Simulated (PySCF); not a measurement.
beta-butyrolactone, C₄H₆O₂.
SMILES: `C[C@H]1CC(=O)O1`

Computed with CAM-B3LYP/def2-SVPD in PySCF (dipole) on a GFN2-xTB geometry, gas phase.

Masses are those of the commonest isotopes; rigid-rotor values at the optimised geometry. 

(1) Give the principal moments of inertia and the rotational constants in MHz.

(2) What kind of rotor is it?

(3) What does the inertial defect say?

(4) Give the other two planar moments, Paa and Pbb, and the rms extents of the mass along the axes.

(5) Which lines would a microwave search look for?

(6) Estimate the classical rotational partition function at 10 K, 50 K and 100 K.

Answers

(1) Ia = 53.86, Ib = 185.78, Ic = 210.01 u·Å²; 505379 MHz·u·Å²/I gives A = 9382, B = 2720, C = 2406 MHz.

(2) A near-prolate asymmetric top: κ = (2 × 2720 − 9382 − 2406)/(9382 − 2406) = -0.91.

(3) Not planar: Δ = Ic − Ia − Ib = -29.63 u·Å². For a rigid frame Δ = −2 Σ m c², so Σ m c² = 14.82 u·Å² lies off the ab plane: 6.34 from hydrogen and 8.48 from heavier atoms. The atom farthest from that plane is 1.52 Å away.

(4) Paa = Σ m a² = (Ib + Ic − Ia)/2 = 170.97 and Pbb = Σ m b² = (Ia + Ic − Ib)/2 = 39.05 u·Å². With the mass M = 86.04 u, the rms extents √(P/M) along a, b and c are 1.41, 0.67, 0.41 Å.

(5) The dipole components are |μa| = 4.07 D, |μb| = 2.21 D, |μc| = 0.64 D. The squared components, which scale the intensities, stand as 1.00 : 0.30 : 0.02 (a : b : c). Some lines, for components of 0.1 D or more:

```json
{"type": "b", "branch": "R", "J(Ka,Kc)": "2(0,2) ← 1(1,1)", "MHz": "3580", "lower level (cm⁻¹)": "0.393"}
{"type": "a", "branch": "R", "J(Ka,Kc)": "1(0,1) ← 0(0,0)", "MHz": "5127", "lower level (cm⁻¹)": "0.000"}
{"type": "b", "branch": "R", "J(Ka,Kc)": "3(0,3) ← 2(1,2)", "MHz": "8978", "lower level (cm⁻¹)": "0.725"}
{"type": "a", "branch": "R", "J(Ka,Kc)": "2(1,1) ← 1(1,0)", "MHz": "10567", "lower level (cm⁻¹)": "0.404"}
{"type": "b", "branch": "R", "J(Ka,Kc)": "1(1,1) ← 0(0,0)", "MHz": "11789", "lower level (cm⁻¹)": "0.000"}
{"type": "a", "branch": "R", "J(Ka,Kc)": "3(2,2) ← 2(2,1)", "MHz": "15380", "lower level (cm⁻¹)": "1.423"}
{"type": "a", "branch": "R", "J(Ka,Kc)": "3(1,2) ← 2(1,1)", "MHz": "15844", "lower level (cm⁻¹)": "0.756"}
{"type": "a", "branch": "R", "J(Ka,Kc)": "4(2,2) ← 3(2,1)", "MHz": "20606", "lower level (cm⁻¹)": "1.938"}
{"type": "c", "branch": "R", "J(Ka,Kc)": "3(1,2) ← 2(0,2)", "MHz": "23145", "lower level (cm⁻¹)": "0.513"}
{"type": "c", "branch": "R", "J(Ka,Kc)": "2(2,1) ← 1(1,1)", "MHz": "30868", "lower level (cm⁻¹)": "0.393"}
{"type": "c", "branch": "Q", "J(Ka,Kc)": "4(3,2) ← 4(2,2)", "MHz": "33970", "lower level (cm⁻¹)": "2.625"}
```

(6) Point group C1, symmetry number σ = 1; q = (√π/σ)·√((kT/h)³/(ABC)), k/h = 20836.6 MHz/K: 680 at 10 K, 7610 at 50 K, 21500 at 100 K.

Not checked by GFN2-xTB frequencies. Zero-point vibration and centrifugal distortion are left out. A rigid rotor knows nothing of internal rotation, which can split or shift real lines.

The TDDFT CAM-B3LYP/def2-SVPD run behind this (12 atoms in its input) took 41 s of wall time on one thread (processor not recorded).
